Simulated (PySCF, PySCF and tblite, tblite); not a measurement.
# C₆H₈: a path driven as a shift of bonds, and NMR exchange

How fast is a shift of bonds in C₆H₈ (`CC1=CCC=C1`), and when do the exchanging lines merge?

Programs: PySCF 2.14.0 with density-fitted response routines of our own, and tblite 0.8.0. All values are computed, except where a source is named. Atoms count from 0 throughout.

## Step 1: The starting structure

14 atoms, charge 0, multiplicity 1; geometry from: force field or distance geometry start.

Bonds of the start (Å): C0–C1 1.48, C0–H6 1.10, C0–H7 1.09, C0–H8 1.09, C1–C2 1.34, C1–C5 1.45, C2–C3 1.49, C2–H9 1.08, C3–C4 1.51, C3–H10 1.08, C3–H11 1.10, C4–C5 1.34, C4–H12 1.08, C5–H13 1.08.

## Step 2: GFN2-xTB relaxation, start minimum

Job settings and geometry (Å):

```
{"job": {"xc": "GFN2-xTB", "basis": "xTB", "kind": "relax"}, "charge": 0, "multiplicity": 1}
C     -2.670100    -1.100200     0.148700
C     -1.300200    -0.608800    -0.096900
C     -0.591200    -0.611100    -1.232400
C      0.761300    -0.016000    -1.011700
C      0.713200     0.293900     0.469300
C     -0.483900    -0.053900     0.961000
H     -3.313200    -0.281900     0.513600
H     -2.677600    -1.898700     0.894700
H     -3.123900    -1.487900    -0.769300
H     -0.957900    -0.966400    -2.186600
H      0.909900     0.878400    -1.602400
H      1.544200    -0.754400    -1.223000
H      1.520100     0.741100     1.028700
H     -0.791400     0.059200     1.987000
```

Launch:

```console
> OMP_NUM_THREADS=1 python ens_run.py task.json out
```

The driver reads the study from task.json and runs its stages one after another.

The program printed:

```text
step      E/eV     max force
  0    -459.44501    0.932
  1    -459.46639    0.289
  2    -459.47147    0.229
  3    -459.47607    0.192
  4    -459.47859    0.149
  5    -459.48001    0.094
  6    -459.48085    0.073
  7    -459.48157    0.067
  8    -459.48194    0.051
  9    -459.48209    0.032
 10    -459.48217    0.021
 11    -459.48223    0.023
 12    -459.48227    0.016
 13    -459.48228    0.010
 14    -459.48229    0.008
 15    -459.48229    0.006
 16    -459.48230    0.005
 17    -459.48230    0.005
 18    -459.48231    0.007
 19    -459.48231    0.009
 20    -459.48232    0.008
 21    -459.48232    0.004
 22    -459.48232    0.004
 23    -459.48232    0.005
 24    -459.48233    0.005
 25    -459.48233    0.004
 26    -459.48233    0.002
```

The energy fell by 0.037 eV, and the atoms moved 0.02 Å (root mean square).

## Step 3: Relaxed scan, to the middle

Job settings and geometry (Å):

```
{"job": {"xc": "GFN2-xTB", "basis": "xTB", "coordinate": [["d", [10, 3], 1], ["d", [10, 4], -1]], "kind": "drive"}, "charge": 0, "multiplicity": 1}
C     -2.692444    -1.104396     0.146990
C     -1.303824    -0.615972    -0.082273
C     -0.603408    -0.606920    -1.226870
C      0.751506    -0.024487    -0.991125
C      0.715456     0.298119     0.466499
C     -0.473978    -0.049354     0.970088
H     -3.321245    -0.294899     0.517464
H     -2.695449    -1.897389     0.894679
H     -3.122796    -1.489228    -0.774339
H     -0.929651    -0.956090    -2.189581
H      0.924571     0.866551    -1.598998
H      1.547846    -0.733243    -1.229831
H      1.543712     0.741628     0.988514
H     -0.800997     0.058779     1.989333
```

The program printed:

```text
point  coordinate     E/eV
  0     -0.941     -459.44136
  1     -0.817     -459.32479
  2     -0.686     -459.14003
  3     -0.546     -458.89650
  4     -0.389     -458.61164
  5     -0.205     -458.34623
  6     -0.002     -458.23643
```

The highest point is number 6, 27.8 kcal/mol above the first.

## Step 4: Relaxed scan, from the middle, back

Job settings and geometry (Å):

```
{"job": {"xc": "GFN2-xTB", "basis": "xTB", "coordinate": [["d", [10, 3], 1], ["d", [10, 4], -1]], "kind": "drive"}, "charge": 0, "multiplicity": 1}
C     -2.693939    -1.059148     0.130550
C     -1.278407    -0.625136    -0.069212
C     -0.525203    -0.812022    -1.223073
C      0.747703    -0.265419    -1.039944
C      0.765372     0.282050     0.351297
C     -0.496817     0.018208     0.887070
H     -3.315438    -0.227423     0.461615
H     -2.742314    -1.836075     0.893525
H     -3.106713    -1.457515    -0.792850
H     -0.869061    -1.284464    -2.124338
H      0.651734     0.977086    -0.725872
H      1.609070    -0.412510    -1.665838
H      1.643016     0.596554     0.887739
H     -0.819643     0.291880     1.875426
```

The program printed:

```text
point  coordinate     E/eV
  0     -0.181     -458.32295
  1     -0.347     -458.54194
  2     -0.490     -458.79412
  3     -0.618     -459.02558
  4     -0.737     -459.21826
  5     -0.848     -459.36014
  6     -0.957     -459.45098
  7     -1.060     -459.48141
```

## Step 5: Relaxed scan, from the middle, on

job is that of step 4.

The program printed:

```text
point  coordinate     E/eV
  0      0.174     -458.30767
  1      0.341     -458.51729
  2      0.487     -458.76614
  3      0.615     -458.99747
  4      0.734     -459.18931
  5      0.848     -459.33455
  6      0.957     -459.42580
  7      1.061     -459.45795
```

## Step 6: Nudged elastic band, leg 1

Job settings and geometry (Å):

```
{"job": {"xc": "GFN2-xTB", "basis": "xTB", "kind": "neb"}, "charge": 0, "multiplicity": 1}
C     -2.684486    -1.115549     0.147006
C     -1.298765    -0.620867    -0.086137
C     -0.599551    -0.614888    -1.231444
C      0.752152    -0.023463    -1.000391
C      0.715852     0.307549     0.455332
C     -0.471176    -0.043467     0.962166
H     -3.316775    -0.308030     0.515879
H     -2.682113    -1.905999     0.897410
H     -3.114505    -1.505740    -0.772286
H     -0.925115    -0.971412    -2.191680
H      0.919044     0.864776    -1.613944
H      1.552357    -0.728982    -1.235354
H      1.542412     0.758733     0.973452
H     -0.798170     0.068514     1.981036
```

The program printed:

```text
image   E - E0 / eV
  0       0.0000
  1       0.1742
  2       1.2453
  3       0.4177
  4       0.0547
  5       0.0118
  6       0.0000
```

The highest point is number 2, 28.7 kcal/mol above the first.

## Step 7: Saddle search, leg 1

Job settings and geometry (Å):

```
{"job": {"xc": "GFN2-xTB", "basis": "xTB", "kind": "saddle"}, "charge": 0, "multiplicity": 1}
C     -1.946265    -0.651350     0.282691
C     -0.529437    -0.217871     0.091329
C      0.222883    -0.402812    -1.064715
C      1.490760     0.152423    -0.886368
C      1.508288     0.708816     0.501102
C      0.249339     0.433132     1.043052
H     -2.567563     0.186288     0.597850
H     -2.007460    -1.419455     1.053344
H     -2.349944    -1.057058    -0.641953
H     -0.119165    -0.885587    -1.961730
H      1.382454     1.401724    -0.568029
H      2.352110     0.015731    -1.514351
H      2.384800     1.029187     1.036141
H     -0.070802     0.706831     2.031639
```

The program printed:

```text
step      E/eV     max force
  0    -458.23700   0.0416
  1    -458.23683   0.1514
  2    -458.23722   0.0364
  3    -458.23752   0.0795
  4    -458.23747   0.0139
  5    -458.23775   0.0255
  6    -458.23806   0.0172
  7    -458.23837   0.0521
  8    -458.23824   0.0071
  9    -458.23846   0.0170
 10    -458.23868   0.0203
 11    -458.23892   0.0114
 12    -458.23918   0.0316
 13    -458.23905   0.0047
 14    -458.23921   0.0107
 15    -458.23937   0.0121
 16    -458.23953   0.0071
 17    -458.23972   0.0198
 18    -458.23991   0.0242
 19    -458.24007   0.0242
 20    -458.24022   0.0242
 21    -458.24040   0.0234
 22    -458.24048   0.0285
 23    -458.24056   0.0131
 24    -458.24060   0.0140
 25    -458.24063   0.0087
 26    -458.24064   0.0044
 27    -458.24064   0.0020
lowest wavenumbers (cm-1): -1197.7 53.8 254.7 323.9 563.9 594.4
```

Point group Cs; 1 imaginary mode, 1198i cm⁻¹, carried by H10, C4, C3. Steps downhill from it reached both ends.

## Step 8: DFT refinement, start: PBE0-D3(BJ)/def2-SVP

Job settings and geometry (Å):

```
{"job": {"xc": "PBE0", "basis": "def2-SVP", "kind": "refine"}, "charge": 0, "multiplicity": 1}
C     -2.692444    -1.104396     0.146990
C     -1.303824    -0.615972    -0.082273
C     -0.603408    -0.606920    -1.226870
C      0.751506    -0.024487    -0.991125
C      0.715456     0.298119     0.466499
C     -0.473978    -0.049354     0.970088
H     -3.321245    -0.294899     0.517464
H     -2.695449    -1.897389     0.894679
H     -3.122796    -1.489228    -0.774339
H     -0.929651    -0.956090    -2.189581
H      0.924571     0.866551    -1.598998
H      1.547846    -0.733243    -1.229831
H      1.543712     0.741628     0.988514
H     -0.800997     0.058779     1.989333
```

The program printed:

```text
step      E/eV     max force
  0     -6339.70402   0.7356
  1     -6339.75300   0.1705
  2     -6339.75362   0.0070
```

Run time: 23 s. Hardware: 1 thread of Arm Neoverse V1, shared host; peak memory 0.54 GiB.

Gain 0.050 eV; displacement 0.02 Å root mean square.

**DFT refinement, saddle of leg 1: PBE0-D3(BJ)/def2-SVP**

Job settings and geometry (Å):

```
{"job": {"xc": "PBE0", "basis": "def2-SVP", "kind": "refine"}, "charge": 0, "multiplicity": 1}
C     -1.944831    -0.652698     0.283161
C     -0.524373    -0.232133     0.093226
C      0.190552    -0.320232    -1.097352
C      1.466272     0.217255    -0.912208
C      1.529795     0.648448     0.518075
C      0.286914     0.333734     1.072006
H     -2.621039     0.176643     0.069228
H     -2.115744    -0.970496     1.309510
H     -2.194035    -1.472298    -0.387433
H     -0.181996    -0.723540    -2.021096
H      1.375533     1.430570    -0.492333
H      2.307846     0.128644    -1.575526
H      2.424427     0.919857     1.049173
H      0.000679     0.516247     2.091568
```

The program printed:

```text
step      E/eV     max force
  0     -6338.58937   0.7723
  1     -6338.65521   0.2943
  2     -6338.65487   0.2096
  3     -6338.65762   0.0961
  4     -6338.65918   0.0487
  5     -6338.65519   0.2872
  6     -6338.65923   0.0439
  7     -6338.65943   0.0306
  8     -6338.65951   0.0057
```

It took 77 s on 1 thread of Arm Neoverse V1, shared host; peak memory 0.55 GiB.

Gain 0.070 eV; displacement 0.03 Å root mean square.

(Part 1 of 2 ends here.)
